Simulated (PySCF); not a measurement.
Homolysis of single bonds, series HO-X. Gas-phase values, no solvent. One relaxed conformer stands for each flexible species; it need not be the lowest. Strings in code marks are SMILES.

B3LYP has the VWN-RPA correlation part, as in Gaussian. 

A: radical fragment (`[CH2]O`)
B: radical fragment (`CO[C]=O` (C–O–C–O torsion 0°))
C: radical fragment (`[OH]`)
D: radical fragment (`C[CH2]`)
E: radical fragment (`[C]#N`)
F: radical fragment (`C[C](C)O` (C–C–O–H torsion 175°))

Task: Put the candidates in order of highest occupied spin orbital, lowest first, for B3LYP-D3(BJ)/def2-TZVP (PySCF 2.14.0).

Result: E (-10.57 eV), C (-8.84 eV), B (-6.54 eV), D (-5.62 eV), A (-4.94 eV), F (-4.38 eV)
